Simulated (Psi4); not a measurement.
# C2H6Si (SMILES CC[SiH]): HSE06/cc-pVDZ

What is the vertical singlet–triplet gap of C2H6Si at HSE06/cc-pVDZ? 

Program for the calculation: Psi4 1.11.

## 1. Starting point

The species is C2H6Si (9 atoms), meant as a singlet with charge 0. SMILES: `CC[SiH]`. Geometry: relaxed at PBE0-D4/def2-TZVP. This is one conformer, not always the lowest.

Bond lengths: C1–C2 1.523 Å, C2–Si3 1.891 Å, C1–H4 1.094 Å, C1–H5 1.093 Å, C1–H6 1.092 Å, C2–H7 1.095 Å, C2–H8 1.111 Å, Si3–H9 1.532 Å. Some angles: C1–C2–Si3 121.0°, C1–C2–H7 111.7°, C1–C2–H8 109.8°, Si3–C2–H7 110.3°, Si3–C2–H8 97.9°, C2–C1–H4 112.0°, C2–C1–H5 111.1°, C2–C1–H6 111.0°, C2–Si3–H9 94.7°, H7–C2–H8 104.1°.

## 2. The energy at HSE06/cc-pVDZ

Contents of job.py:

```python
import psi4

psi4.set_memory('2200 MB')
psi4.set_num_threads(1)
psi4.set_output_file('output.dat', False)

m = psi4.geometry("""
C     -0.593600     0.495600    -0.562700
C      0.423400    -0.563800    -0.158900
Si     1.475100    -0.358700     1.398700
H     -1.208900     0.173100    -1.407700
H     -0.098000     1.423000    -0.860500
H     -1.258400     0.736300     0.269500
H      1.051000    -0.864800    -1.004300
H     -0.103000    -1.497700     0.133400
H      0.401100     0.410600     2.175300
symmetry c1
no_reorient
no_com
""")

psi4.set_options({
    'basis': 'cc-pVDZ',
    'reference': 'rks',
    'puream': True,
    'e_convergence': 1e-09,
    'd_convergence': 1e-08,
    'scf_type': 'pk',
    'dft_radial_points': 99,
    'dft_spherical_points': 590,
})

e_tot, wfn = psi4.energy("HSE06", molecule=m, return_wfn=True)
psi4.oeprop(wfn, "QUADRUPOLE", "LOWDIN_CHARGES", "MAYER_INDICES", title="HSE06")
print(f'total energy {e_tot:.8f} hartree = {e_tot * 27.211386:.5f} eV')
```

Launch:

```console
$ python job.py
```

output.dat:

```text
Psi4 1.11 release

   => Loading Basis Set <=

    Name: CC-PVDZ
    Role: ORBITAL
    Keyword: BASIS

         ---------------------------------------------------------
                                   SCF
                              RKS Reference
                        1 Threads,   2098 MiB Core
         ---------------------------------------------------------

  ==> Geometry <==

    Molecular point group: c1
    Full point group: C1

    Geometry (in Angstrom), charge = 0, multiplicity = 1:

       Center              X                  Y                   Z               Mass
    ------------   -----------------  -----------------  -----------------  -----------------
         C           -0.593600000000     0.495600000000    -0.562700000000    12.000000000000
         C            0.423400000000    -0.563800000000    -0.158900000000    12.000000000000
         SI           1.475100000000    -0.358700000000     1.398700000000    27.976926534650
         H           -1.208900000000     0.173100000000    -1.407700000000     1.007825032230
         H           -0.098000000000     1.423000000000    -0.860500000000     1.007825032230
         H           -1.258400000000     0.736300000000     0.269500000000     1.007825032230
         H            1.051000000000    -0.864800000000    -1.004300000000     1.007825032230
         H           -0.103000000000    -1.497700000000     0.133400000000     1.007825032230
         H            0.401100000000     0.410600000000     2.175300000000     1.007825032230

  Running in c1 symmetry.

  Rotational constants: A =      0.98178  B =      0.11867  C =      0.11145 [cm^-1]
  Rotational constants: A =  29433.04552  B =   3557.64733  C =   3341.30212 [MHz]
  Nuclear repulsion =   95.800476581944153

  Charge       = 0
  Multiplicity = 1
  Electrons    = 32
  Nalpha       = 16
  Nbeta        = 16

  ==> Algorithm <==

  SCF Algorithm Type is PK.
  DIIS enabled.
  MOM disabled.
  Fractional occupation disabled.
  Guess Type is SAD.
  Energy threshold   = 1.00e-09
  Density threshold  = 1.00e-08
  Integral threshold = 1.00e-12

  ==> Primary Basis <==

  Basis Set: CC-PVDZ
    Blend: CC-PVDZ
    Number of shells: 38
    Number of basis functions: 76
    Number of Cartesian functions: 79
    Spherical Harmonics?: true
    Max angular momentum: 2

  ==> DFT Potential <==

   => LibXC <=

    Version 7.1.2

   => Composite Functional: HSE06 <=

    HSE06 Hyb-GGA Exchange-Correlation Functional

    Deriv               =              1
    GGA                 =           TRUE
    Meta                =          FALSE

    Exchange Hybrid     =           TRUE
    MP2 Hybrid          =          FALSE

   => Exchange Functionals <=

    1.0000   short-range part of the PBE (default w=0 gives PBEh) [omega = 0.1100]
    -0.2500   short-range part of the PBE (default w=0 gives PBEh) [omega = 0.1100]

   => Exact (HF) Exchange <=

    -0.2500            HF,LR [omega = 0.1100]
    0.2500               HF

   => Correlation Functionals <=

    1.0000   Perdew, Burke & Ernzerhof

   => LibXC Density Thresholds  <==

    XC_HYB_GGA_XC_HSE06:  1.00E-15

   => Molecular Quadrature <=

    Radial Scheme          =       TREUTLER
    Pruning Scheme         =           NONE
    Nuclear Scheme         =       TREUTLER

    Blocking Scheme        =         OCTREE
    BS radius alpha        =              1
    Pruning alpha          =              1
    Radial Points          =             99
    Spherical Points       =            590
    Total Points           =         496573
    Total Blocks           =           3537
    Max Points             =            256
    Max Functions          =             76
    Weights Tolerance      =       1.00E-15

  ==> Integral Setup <==

  Using in-core PK algorithm.
   Calculation information:
      Number of atoms:                   9
      Number of AO shells:              38
      Number of primitives:            124
      Number of atomic orbitals:        79
      Number of basis functions:        76

      Integral cutoff                 1.00e-12
      Number of threads:                 1

  Performing in-core PK
  Using 12846603 doubles for integral storage.
  We computed 274726 shell quartets total.
  Whereas there are 274911 unique shell quartets.

  Computing range-separated integrals for PK
  We computed 274726 wK shell quartets total.
  Whereas there are 274911 wK unique shell quartets.

  ==> DiskJK: Disk-Based J/K Matrices <==

    J tasked:                  Yes
    K tasked:                  Yes
    wK tasked:                 Yes
    Omega:               1.100E-01
    Memory [MiB]:              506
    Schwarz Cutoff:          1E-12

  Cached 100.0% of DFT collocation blocks in 1.042 [GiB].

  Minimum eigenvalue in the overlap matrix is 6.6328202574E-03.
  Reciprocal condition number of the overlap matrix is 1.1662899262E-03.
    Using symmetric orthogonalization.

  ==> Pre-Iterations <==

  SCF Guess: Superposition of Atomic Densities via on-the-fly atomic UHF (no occupation information).

   -------------------------
    Irrep   Nso     Nmo
   -------------------------
     A         76      76
   -------------------------
    Total      76      76
   -------------------------

  ==> Iterations <==

                        Total Energy        Delta E     RMS |[F,P]|

   @RKS iter SAD:  -368.50729385405572   -3.68507e+02   0.00000e+00
   @RKS iter   1:  -368.72754944301937   -2.20256e-01   9.83902e-03 DIIS/ADIIS
   @RKS iter   2:  -368.26853756944149    4.59012e-01   1.46274e-02 DIIS/ADIIS
   @RKS iter   3:  -369.03757098916827   -7.69033e-01   1.04135e-03 DIIS/ADIIS
   @RKS iter   4:  -369.04168254953925   -4.11156e-03   5.02483e-04 DIIS/ADIIS
   @RKS iter   5:  -369.04259736112334   -9.14812e-04   1.52163e-04 DIIS/ADIIS
   @RKS iter   6:  -369.04266479965139   -6.74385e-05   2.89647e-05 DIIS
   @RKS iter   7:  -369.04266772743438   -2.92778e-06   4.47504e-06 DIIS
   @RKS iter   8:  -369.04266780074062   -7.33062e-08   6.53869e-07 DIIS
   @RKS iter   9:  -369.04266780249486   -1.75424e-09   2.12849e-07 DIIS
   @RKS iter  10:  -369.04266780274406   -2.49202e-10   6.16340e-08 DIIS
   @RKS iter  11:  -369.04266780276436   -2.02931e-11   8.54579e-09 DIIS
  Energy and wave function converged.

  ==> Post-Iterations <==

   Electrons on quadrature grid:
      Ntotal   =   31.9999953842 ; deviation = -4.616e-06

    Orbital Energies [Eh]
    ---------------------

    Doubly Occupied:

       1A    -66.260516     2A    -10.214552     3A    -10.213469
       4A     -5.320430     5A     -3.659423     6A     -3.651441
       7A     -3.648272     8A     -0.767253     9A     -0.629322
      10A     -0.480102    11A     -0.440477    12A     -0.401388
      13A     -0.374559    14A     -0.347593    15A     -0.290139
      16A     -0.211999

    Virtual:

      17A     -0.102544    18A      0.032817    19A      0.067330
      20A      0.094995    21A      0.107723    22A      0.114026
      23A      0.144593    24A      0.150539    25A      0.205506
      26A      0.282223    27A      0.314132    28A      0.327167
      29A      0.343529    30A      0.347592    31A      0.357151
      32A      0.374381    33A      0.430882    34A      0.468204
      35A      0.484757    36A      0.520737    37A      0.594326
      38A      0.628159    39A      0.636699    40A      0.649617
      41A      0.661705    42A      0.675401    43A      0.680544
      44A      0.708657    45A      0.753832    46A      0.841597
      47A      0.969379    48A      1.023860    49A      1.091008
      50A      1.202010    51A      1.300828    52A      1.381942
      53A      1.423594    54A      1.430012    55A      1.459475
      56A      1.563845    57A      1.586650    58A      1.611103
      59A      1.634219    60A      1.669576    61A      1.690271
      62A      1.701512    63A      1.713260    64A      1.806046
      65A      1.898355    66A      1.949770    67A      2.003768
      68A      2.036430    69A      2.132106    70A      2.212414
      71A      2.242021    72A      2.431281    73A      2.466589
      74A      2.515710    75A      2.539593    76A      2.609648

    Final Occupation by Irrep:
              A
    DOCC [    16 ]
    NA   [    16 ]
    NB   [    16 ]

  @RKS Final Energy:  -369.04266780276436

   => Energetics <=

    Nuclear Repulsion Energy =             95.8004765819441531
    One-Electron Energy =                -697.1837907335060436
    Two-Electron Energy =                 258.3874264423840827
    DFT Exchange-Correlation Energy =     -26.0467800935865483
    Empirical Dispersion Energy =           0.0000000000000000
    VV10 Nonlocal Energy =                  0.0000000000000000
    Total Energy =                       -369.0426678027643561

Computation Completed

Properties will be evaluated at   0.000000,   0.000000,   0.000000 [a0]

Properties computed using the SCF density matrix

 Multipole Moments:

 ------------------------------------------------------------------------------------
     Multipole            Electronic (a.u.)      Nuclear  (a.u.)        Total (a.u.)
 ------------------------------------------------------------------------------------

 L = 1.  Multiply by 2.5417464519 to convert [e a0] to [Debye]
 Dipole X            :        -35.1411295           34.7974169           -0.3437126
 Dipole Y            :          9.5445430           -9.5440618            0.0004812
 Dipole Z            :        -27.8870396           27.5104440           -0.3765957
 Magnitude           :                                                    0.5098655

 ------------------------------------------------------------------------------------

	total time  =         27 seconds =       0.45 minutes

Properties will be evaluated at   0.000000,   0.000000,   0.000000 [a0]

Properties computed using the HSE06 density matrix

 Multipole Moments:

 ------------------------------------------------------------------------------------
     Multipole            Electronic (a.u.)      Nuclear  (a.u.)        Total (a.u.)
 ------------------------------------------------------------------------------------

 L = 1.  Multiply by 2.5417464519 to convert [e a0] to [Debye]
 Dipole X            :        -35.1411295           34.7974169           -0.3437126
 Dipole Y            :          9.5445430           -9.5440618            0.0004812
 Dipole Z            :        -27.8870396           27.5104440           -0.3765957
 Magnitude           :                                                    0.5098655

 L = 2.  Multiply by 1.3450342976 to convert [e a0^2] to [Debye ang]
 Quadrupole XX       :       -159.3398727          135.6410276          -23.6988451
 Quadrupole XY       :         46.3027384          -44.5322076            1.7705307
 Quadrupole XZ       :       -115.3293328          113.3304849           -1.9988478
 Quadrupole YY       :        -58.8078231           39.0633977          -19.7444255
 Quadrupole YZ       :         27.8918268          -28.0954859           -0.2036590
 Quadrupole ZZ       :       -158.2617977          135.6768966          -22.5849012
 Traceless XX        :        -33.8700415           32.1805870           -1.6894546
 Traceless YY        :         66.6620081          -64.3970429            2.2649651
 Traceless ZZ        :        -32.7919665           32.2164560           -0.5755106

 ------------------------------------------------------------------------------------
  Lowdin Charges: (a.u.)
   Center  Symbol    Alpha    Beta     Spin     Total
       1     C     3.04416  3.04416  0.00000 -0.08832
       2     C     3.11112  3.11112  0.00000 -0.22224
       3    SI     6.88728  6.88728  0.00000  0.22543
       4     H     0.48529  0.48529  0.00000  0.02943
       5     H     0.48432  0.48432  0.00000  0.03137
       6     H     0.48355  0.48355  0.00000  0.03289
       7     H     0.48318  0.48318  0.00000  0.03364
       8     H     0.47217  0.47217  0.00000  0.05567
       9     H     0.54893  0.54893  0.00000 -0.09786

  Total alpha = 16.00000, Total beta = 16.00000, Total charge =  0.00000

  Mayer Bond Indices:

  Irrep: 1 Size: 9 x 9

                 1                   2                   3                   4                   5

    1     0.00000000000000     1.07816710049087     0.01735446510274     0.96681681850034     0.97377538143571
    2     1.07816710049087     0.00000000000000     1.04299367616957     0.00689385672307     0.00092162946226
    3     0.01735446510274     1.04299367616957     0.00000000000000     0.01528915037954     0.00054398576099
    4     0.96681681850034     0.00689385672307     0.01528915037954     0.00000000000000    -0.00720050727893
    5     0.97377538143571     0.00092162946226     0.00054398576099    -0.00720050727893     0.00000000000000
    6     0.96905403378694     0.00482429223315    -0.00034009655015    -0.00654620012682    -0.00556937564757
    7     0.00125590391032     0.94444858847649     0.00354249450852    -0.00124768164074    -0.00121278928803
    8     0.00337686560756     0.89766896626628     0.07049412671068    -0.00129765484850     0.00856785830614
    9     0.00064803928401     0.00167438569987     0.92531410783772     0.00094451631267    -0.00050135531868

                 6                   7                   8                   9

    1     0.96905403378694     0.00125590391032     0.00337686560756     0.00064803928401
    2     0.00482429223315     0.94444858847649     0.89766896626628     0.00167438569987
    3    -0.00034009655015     0.00354249450852     0.07049412671068     0.92531410783772
    4    -0.00654620012682    -0.00124768164074    -0.00129765484850     0.00094451631267
    5    -0.00556937564757    -0.00121278928803     0.00856785830614    -0.00050135531868
    6     0.00000000000000     0.01065839496692    -0.00106050121680     0.00786833414414
    7     0.01065839496692     0.00000000000000    -0.00275445409130     0.00825763372964
    8    -0.00106050121680    -0.00275445409130     0.00000000000000    -0.00079224777416
    9     0.00786833414414     0.00825763372964    -0.00079224777416     0.00000000000000

  Atomic Valences:

 #  #
 Irrep: 1
      1:    4.010448608118487
      2:    3.977592495521550
      3:    2.075191909919610
      4:    0.973652298020632
      5:    0.969324827431880
      6:    0.978888881589811
      7:    0.962948090571818
      8:    0.974202958959889
      9:    0.943413413915210
```

On the terminal:

```text
total energy -369.04266780 hartree = -10042.16248 eV
```

Run time: 28 s. Hardware: 1 thread of Intel Xeon 6975P-C (Granite Rapids), shared host; peak memory 1.5 GiB.

(Part 1 of 2 ends here.)
